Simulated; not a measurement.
System: nitrogen atom, N, net charge 0, quartet state.

Property: ionisation energy (to the triplet state of charge +1; each state is the SCF solution reached for its spin), in eV. Cores are frozen in the correlated levels unless marked. UHF or UKS for open shells. Spin-orbit coupling is left out. No relativistic terms. CBS(X,Y): correlation extrapolated as X^-3; Hartree-Fock from the larger set.

```tsv
level	program	ionisation energy (eV)
CAM-B3LYP/def2-TZVPD	unnamed code	___
wB97M-V/def2-TZVPD	unnamed code	14.52
SCS-MP2/aug-cc-pVDZ	unnamed code	14.26
SCS-MP2/aug-cc-pVQZ	unnamed code	14.35
CCSD(T)/CBS(aug-cc-pVTZ,aug-cc-pVQZ)	unnamed code	14.52
```

Question: Complete the blanks.

Answer: 
- CAM-B3LYP/def2-TZVPD, ionisation energy (eV): 14.69

The program is a first-principles code.
